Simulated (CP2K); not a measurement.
# AM1 run of S2F2 (SMILES FS(F)=S), part 2 of 2

CP2K 2026.2. Earlier steps stand in the parts before.

### Step 3. The doublet cation at the same level

The input, molecule.xyz:

```xyz
4

F      0.734930     0.336790     1.199050
S     -0.480890    -0.090070     0.240730
F      0.313460    -1.382440    -0.286190
S     -0.567510     1.135710    -1.153590
```

The input, qs.inp:

```
&GLOBAL
  PROJECT_NAME qs
  RUN_TYPE ENERGY
  PRINT_LEVEL MEDIUM
&END

&FORCE_EVAL
  METHOD QUICKSTEP
  &DFT
    CHARGE 1
    MULTIPLICITY 2
    UNRESTRICTED_KOHN_SHAM T
    &QS
      METHOD AM1
      EPS_DEFAULT 1.0E-10
      &SE
        &COULOMB
          CUTOFF [angstrom] 50
          RC_RANGE [angstrom] 0
        &END
        &EXCHANGE
          CUTOFF [angstrom] 50
          RC_RANGE [angstrom] 0
        &END
      &END
    &END
    &POISSON
      PERIODIC NONE
      POISSON_SOLVER ANALYTIC
    &END
    &SCF
      SCF_GUESS ATOMIC
      EPS_SCF 1.0E-07
      MAX_SCF 40
      &OT
        MINIMIZER CG
        PRECONDITIONER FULL_SINGLE_INVERSE
      &END
      &OUTER_SCF
        EPS_SCF 1.0E-07
        MAX_SCF 10
      &END
    &END
    &PRINT
      &MOMENTS
        PERIODIC F
        REFERENCE COM
        MAX_MOMENT 1
      &END
      &MO_CUBES
        NLUMO 3
        NHOMO -1
        WRITE_CUBE F
      &END
      &HIRSHFELD OFF
      &END
    &END
  &END
  &SUBSYS
    &CELL
      ABC 17.3 18.5 18.4
      PERIODIC NONE
    &END
    &TOPOLOGY
      COORD_FILE_NAME molecule.xyz
      COORD_FILE_FORMAT XYZ
      &CENTER_COORDINATES
      &END
    &END
  &END
&END
```

Run with:

```
OMP_NUM_THREADS=1 cp2k.psmp -i qs.inp -o qs.out
```

Standard output:

```text
CP2K| version string:                                       CP2K version 2026.2
 CP2K| Input file name                                                    qs.inp

 GLOBAL| Basis set file name                                           BASIS_SET
 GLOBAL| Potential file name                                           POTENTIAL
 GLOBAL| Coordinate file name                                       molecule.xyz
 GLOBAL| Method name                                                        CP2K
 GLOBAL| Project name                                                         qs
 GLOBAL| Run type                                                         ENERGY
 GLOBAL| FFT library                                                       FFTW3
 GLOBAL| Diagonalization library                                       ScaLAPACK
 GLOBAL| Global print level                                               MEDIUM
 GLOBAL| Total number of message passing processes                             1
 GLOBAL| Number of threads for this process                                    1
 GLOBAL| CPU model name                                                  UNKNOWN

 CELL| Volume [angstrom^3]:                                          5888.920000
 CELL| Vector a [angstrom]:      17.300     0.000     0.000   |a| =    17.300000
 CELL| Vector b [angstrom]:       0.000    18.500     0.000   |b| =    18.500000
 CELL| Vector c [angstrom]:       0.000     0.000    18.400   |c| =    18.400000
 CELL| Angle (b,c), alpha [degree]:                                    90.000000
 CELL| Angle (a,c), beta  [degree]:                                    90.000000
 CELL| Angle (a,b), gamma [degree]:                                    90.000000
 CELL| Numerically orthorhombic:                                             YES
 CELL| Periodicity                                                          NONE

 GENERATE|  Preliminary Number of Bonds generated:                             0
 GENERATE|  Achieved consistency in connectivity generation.

                                   2008 - 2015

 SEMIEMPIRICAL|                             Coulomb Integral cutoff/taper values
 SEMIEMPIRICAL| Cutoff [a.u.]                                             94.486
 SEMIEMPIRICAL| Taper  [a.u.]                                             94.486
 SEMIEMPIRICAL| Range  [a.u.]                                              0.000

 SEMIEMPIRICAL|                            Exchange Integral cutoff/taper values
 SEMIEMPIRICAL| Cutoff [a.u.]                                             94.486
 SEMIEMPIRICAL| Taper  [a.u.]                                             94.486
 SEMIEMPIRICAL| Range  [a.u.]                                              0.000

 ATOMIC KIND INFORMATION

  1. Atomic kind: F                                     Number of atoms:       2

     Orbital Basis Set                                           Fluorine_STO-6G

       Number of orbital shell sets:                                           2
       Number of orbital shells:                                               2
       Number of primitive Cartesian functions:                               12
       Number of Cartesian basis functions:                                    4
       Number of spherical basis functions:                                    4
       Norm type:                                                              2

     AE Potential information for                                       Fluorine
       Gaussian exponent of the core charge distribution:               3.858025
       Electronic configuration (s p d ...):                       2   5   0   0

  2. Atomic kind: S                                     Number of atoms:       2

     Orbital Basis Set                                             Sulfur_STO-6G

       Number of orbital shell sets:                                           2
       Number of orbital shells:                                               2
       Number of primitive Cartesian functions:                               12
       Number of Cartesian basis functions:                                    4
       Number of spherical basis functions:                                    4
       Norm type:                                                              2

     AE Potential information for                                         Sulfur
       Gaussian exponent of the core charge distribution:               1.922338
       Electronic configuration (s p d ...):                       2   4   0   0

 MOLECULE KIND INFORMATION

 All atoms are their own molecule, skipping detailed information

 TOTAL NUMBERS AND MAXIMUM NUMBERS

  Total number of            - Atomic kinds:                                   2
                             - Atoms:                                          4
                             - Shell sets:                                     8
                             - Shells:                                         8
                             - Primitive Cartesian functions:                 48
                             - Cartesian basis functions:                     16
                             - Spherical basis functions:                     16

  Maximum angular momentum of the orbital basis functions:                     1

 MODULE QUICKSTEP: ATOMIC COORDINATES IN ANGSTROM

   Atom Kind Element         X             Y             Z       Z(eff)     Mass
      1    1 F     9      9.301220      9.710155     10.376320   7.0000  18.9984
      2    2 S    16      8.085400      9.283295      9.418000   6.0000  32.0650
      3    1 F     9      8.879750      7.990925      8.891080   7.0000  18.9984
      4    2 S    16      7.998780     10.509075      8.023680   6.0000  32.0650

 SCF PARAMETERS         Density guess:                                    ATOMIC
                        --------------------------------------------------------
                        max_scf:                                              40
                        max_scf_history:                                       0
                        max_diis:                                              4
                        --------------------------------------------------------
                        eps_scf:                                        1.00E-07
                        eps_scf_history:                                0.00E+00
                        eps_diis:                                       0.00E+00
                        eps_eigval:                                     1.00E-05
                        --------------------------------------------------------
                        level_shift [a.u.]:                             0.000000
                        --------------------------------------------------------
                        Outer loop SCF in use
                        No variables optimised in outer loop
                        eps_scf                                         1.00E-07
                        max_scf                                               10
                        No outer loop optimization
                        step_size                                       5.00E-01

 PW_GRID| Information for grid number                                          1
 PW_GRID| Cutoff [a.u.]                                                      1.0
 PW_GRID| spherical cutoff:                                                   NO
 PW_GRID|   Bounds   1             -7       7                Points:          15
 PW_GRID|   Bounds   2             -7       7                Points:          15
 PW_GRID|   Bounds   3             -7       7                Points:          15
 PW_GRID| Volume element (a.u.^3)   11.77         Volume (a.u.^3)     39740.4025
 PW_GRID| Grid span                                                    FULLSPACE

 POISSON| Solver                                                        ANALYTIC
 POISSON| Periodicity                                                       NONE

 Extrapolation method: initial_guess

 Spin 1

 Number of electrons:                                                         13
 Number of occupied orbitals:                                                 13
 Number of molecular orbitals:                                                13

 Spin 2

 Number of electrons:                                                         12
 Number of occupied orbitals:                                                 12
 Number of molecular orbitals:                                                12

 Number of orbital functions:                                                 16
 Number of independent orbital functions:                                     16

 SCF WAVEFUNCTION OPTIMIZATION

  ----------------------------------- OT ---------------------------------------
  Minimizer      : CG                  : conjugate gradient
  Preconditioner : FULL_SINGLE_INVERSE : inversion of
                                         H + eS - 2*(Sc)(c^T*H*c+const)(Sc)^T
  Precond_solver : DEFAULT
  Line search    : 2PNT                : 2 energies, one gradient
  stepsize       :    0.08000000                  energy_gap     :    0.08000000
  eps_taylor     :   0.10000E-15                  max_taylor     :             4
  ----------------------------------- OT ---------------------------------------

  Step     Update method      Time    Convergence         Total energy    Change
  ------------------------------------------------------------------------------
     1 OT CG       0.80E-01    0.0     0.21809341       -47.3657287072 -4.74E+01
     - OT LS       0.11E+00    0.0                      -48.3176864027
     2 OT CG       0.11E+00    0.0     0.10009465       -48.3029832691 -9.37E-01
     - OT LS       0.21E+00    0.0                      -48.4985652853
     3 OT CG       0.21E+00    0.0     0.11779947       -48.5402270479 -2.37E-01
     - OT LS       0.12E+00    0.0                      -48.6894373584
[... 71 lines of this table left out ...]
     - OT LS       0.46E+00    0.0                      -49.5498988042
    40 OT CG       0.46E+00    0.0     0.00145580       -49.5499968392 -2.44E-04

  Leaving inner SCF loop after reaching    40 steps.

  Core-core repulsion energy [eV]:                           1574.45924197952922
  Core Hamiltonian energy [eV]:                             -2220.13942433886814
  Two-electron integral energy [eV]:                        -1405.28760344481498
  Electronic energy [eV]:                                   -2922.78322606127585

  Total energy [eV]:                                        -1348.32398408174640

  Atomic reference energy [eV]:                              1355.44260031508907
  Heat of formation [kcal/mol]:                               164.15920315223525

  outer SCF iter =    1 RMS gradient =   0.15E-02 energy =        -49.5499968392

  ----------------------------------- OT ---------------------------------------
  Minimizer      : CG                  : conjugate gradient
  Preconditioner : FULL_SINGLE_INVERSE : inversion of
                                         H + eS - 2*(Sc)(c^T*H*c+const)(Sc)^T
  Precond_solver : DEFAULT
  Line search    : 2PNT                : 2 energies, one gradient
  stepsize       :    0.08000000                  energy_gap     :    0.08000000
  eps_taylor     :   0.10000E-15                  max_taylor     :             4
  ----------------------------------- OT ---------------------------------------

  Step     Update method      Time    Convergence         Total energy    Change
  ------------------------------------------------------------------------------
     1 OT CG       0.80E-01    0.0     0.00368177       -49.5501138675 -1.17E-04
     - OT LS       0.32E+00    0.0                      -49.5505047108
     2 OT CG       0.32E+00    0.0     0.00292936       -49.5511618570 -1.05E-03
     - OT LS       0.44E+00    0.0                      -49.5519633310
     3 OT CG       0.44E+00    0.0     0.00280993       -49.5520316812 -8.70E-04
     - OT LS       0.34E+00    0.0                      -49.5525156834
[... 71 lines of this table left out ...]
     - OT LS       0.58E+00    0.0                      -49.5607049590
    40 OT CG       0.58E+00    0.0     0.00019248       -49.5607050410 -5.22E-06

  Leaving inner SCF loop after reaching    40 steps.

  Core-core repulsion energy [eV]:                           1574.45924197952922
  Core Hamiltonian energy [eV]:                             -2221.05579425269025
  Two-electron integral energy [eV]:                        -1404.03763360002699
  Electronic energy [eV]:                                   -2923.07461105270386

  Total energy [eV]:                                        -1348.61536907317441

  Atomic reference energy [eV]:                              1355.44260031508907
  Heat of formation [kcal/mol]:                               157.43970508752892

  outer SCF iter =    2 RMS gradient =   0.19E-03 energy =        -49.5607050410

  ----------------------------------- OT ---------------------------------------
  Minimizer      : CG                  : conjugate gradient
  Preconditioner : FULL_SINGLE_INVERSE : inversion of
                                         H + eS - 2*(Sc)(c^T*H*c+const)(Sc)^T
  Precond_solver : DEFAULT
  Line search    : 2PNT                : 2 energies, one gradient
  stepsize       :    0.08000000                  energy_gap     :    0.08000000
  eps_taylor     :   0.10000E-15                  max_taylor     :             4
  ----------------------------------- OT ---------------------------------------

  Step     Update method      Time    Convergence         Total energy    Change
  ------------------------------------------------------------------------------
     1 OT CG       0.80E-01    0.0     0.00029406       -49.5607070820 -2.04E-06
     - OT LS       0.16E+00    0.0                      -49.5607091426
     2 OT CG       0.16E+00    0.0     0.00011672       -49.5607097914 -2.71E-06
     - OT LS       0.58E+00    0.0                      -49.5607105293
     3 OT CG       0.58E+00    0.0     0.00011166       -49.5607113655 -1.57E-06
     - OT LS       0.31E+00    0.0                      -49.5607115934
[... 71 lines of this table left out ...]
     - OT LS       0.39E+00    0.0                      -49.5607145278
    40 OT CG       0.39E+00    0.0     0.00000010       -49.5607145278 -2.18E-12

  *** SCF run converged in    40 steps ***

  Core-core repulsion energy [eV]:                           1574.45924197952922
  Core Hamiltonian energy [eV]:                             -2221.02911330398865
  Two-electron integral energy [eV]:                        -1404.09151179130708
  Electronic energy [eV]:                                   -2923.07486919964185

  Total energy [eV]:                                        -1348.61562722011286

  Atomic reference energy [eV]:                              1355.44260031508907
  Heat of formation [kcal/mol]:                               157.43375207723471

  outer SCF iter =    3 RMS gradient =   0.96E-07 energy =        -49.5607145278
  outer SCF loop converged in   3 iterations or  237 steps

 POPULATION ANALYSIS

 # Atom  Element  Kind  Atomic population (alpha,beta)   Net charge  Spin moment
      1     F        1           3.615969     3.630976    -0.246946    -0.015007
      3     F        1           3.615976     3.630965    -0.246941    -0.014989
      2     S        2           2.119108     2.456984     1.423908    -0.337875
      4     S        2           3.648946     2.281075     0.069978     1.367871
 # Total charge and spin        13.000000    12.000000     1.000000

 SE_DIPOLE| Dipole type                                             non-periodic
 SE_DIPOLE| Moment [a.u.]           1.02764852      -0.04617121      -0.23818646
 SE_DIPOLE| Moment [Debye]          2.61202176      -0.11735550      -0.60540953
 SE_DIPOLE| Derivative [a.u.]       0.00000000       0.00000000       0.00000000

 *** WARNING in qs_scf_post_se.F:140 :: Printing of MO cube files not ***
 *** implemented for Semi-Empirical method.                           ***

 ENERGY| Total FORCE_EVAL ( QS ) energy [hartree]            -49.560714527761078

 MEMORY| Estimated peak process memory [MiB]                                 139

 -------------------------------------------------------------------------------
 ----                             MULTIGRID INFO                            ----
 -------------------------------------------------------------------------------
 total grid count     :           600              cutoff [a.u.]            1.00

 -------------------------------------------------------------------------------
 -                                                                             -
 -                                T I M I N G                                  -
 -                                                                             -
 -------------------------------------------------------------------------------
 SUBROUTINE                       CALLS  ASD         SELF TIME        TOTAL TIME
                                MAXIMUM       AVERAGE  MAXIMUM  AVERAGE  MAXIMUM
 CP2K                                 1  1.0    0.002    0.002    1.561    1.561
 qs_energies                          1  2.0    0.000    0.000    1.555    1.555
 scf_env_do_scf                       1  3.0    0.000    0.000    1.553    1.553
 scf_env_do_scf_inner_loop          237  4.0    0.010    0.010    1.532    1.532
 qs_scf_new_mos                     237  5.0    0.001    0.001    1.391    1.391
 qs_scf_loop_do_ot                  237  6.0    0.001    0.001    1.390    1.390
 ot_scf_mini                        237  7.0    0.002    0.002    1.292    1.292
 dbcsr_multiply_generic            6180 10.0    0.079    0.079    1.216    1.216
 ot_mini                            237  8.0    0.001    0.001    0.688    0.688
 qs_ot_get_derivative               240  9.0    0.001    0.001    0.618    0.618
 make_m2s                         12360 11.0    0.039    0.039    0.529    0.529
 qs_ot_get_p                        480  8.0    0.001    0.001    0.410    0.410
 multiply_cannon                   6180 11.0    0.191    0.191    0.314    0.314
 qs_ot_get_derivative_diag          144 10.0    0.001    0.001    0.297    0.297
 make_images                      12360 12.0    0.101    0.101    0.280    0.280
 -------------------------------------------------------------------------------

 -------------------------------------------------------------------------------
```

Wall time 1.8 s (1 thread of Arm Neoverse V2, shared host).

### Step 4. Outcome

What follows sums up all 2 parts.

At AM1:

```
                                          quantity           value
                        singlet S2F2: total energy    -49.92821 Eh
                       singlet S2F2: dipole moment          4.64 D
                         singlet S2F2: HOMO energy       -10.34 eV
                   singlet S2F2: heat of formation  -73.2 kcal/mol
                      doublet cation: total energy    -49.56071 Eh
                 doublet cation: heat of formation  157.4 kcal/mol
vertical ionisation energy (to the doublet cation)       10.000 eV
```

The vertical ionisation energy comes to 10.00 eV (965 kJ/mol).
